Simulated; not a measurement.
The input, for the program:

```yaml
crystal:
  periodic: [false, false, false]
  atoms:
    - {symbol: C, position_ang: [0.000000, 0.000000, -1.986233]}
    - {symbol: Ga, position_ang: [0.000000, 0.000000, -0.068233]}
    - {symbol: Cl, position_ang: [0.000000, 0.000000, 2.054467]}
basis:
  gaussian: {orbitals: cc-pVDZ}
magnetization: {spin_polarized: true, initial_magnetization: 2}
hamiltonian: {xc: hf}
output: {orbitals: {seedname: orbitals}}
```

```sh
$ dft run in.yaml --threads 1 --pin off --events-out ev --progress --plain --max-ram 2393MiB
```

The program prints:

```
653 factors; integrals over basis functions are off by at most 5.0e-4 eV
mean field evaluation 1: about -65863.7918 eV, gradient 1.0e1 eV
mean field evaluation 2: about -65863.7985 eV, gradient 1.0e1 eV
mean field evaluation 4: about -65864.6466 eV, gradient 1.4e0 eV
mean field evaluation 8: about -65864.6820 eV, gradient 1.0e-1 eV
mean field evaluation 16: about -65864.4050 eV, gradient 1.7e0 eV
mean field evaluation 32: about -65864.1554 eV, gradient 2.9e0 eV
mean field evaluation 64: about -65862.5594 eV, gradient 7.2e0 eV
mean field evaluation 96: about -65864.6822 eV, gradient 9.7e-5 eV
mean field evaluation 128: about -65848.5916 eV, gradient 1.3e1 eV
mean field -65864.68218140 eV, -2420.4824254815 hartree, gradient 2.4e-5 eV, S^2 2.046027; 4 other end points of the search recorded, 0 dependent functions left out
reference -65864.68218140 eV, -2420.4824254815 hartree; 28, 26 occupied and 31, 33 virtual orbitals, 653 factors
Total energy: -65864.68218140 eV, -2420.4824254815 hartree
```

Ran on 1 thread of Intel Xeon Platinum 8488C, shared host: 4.7 s wall, 0.18 GiB peak host memory.
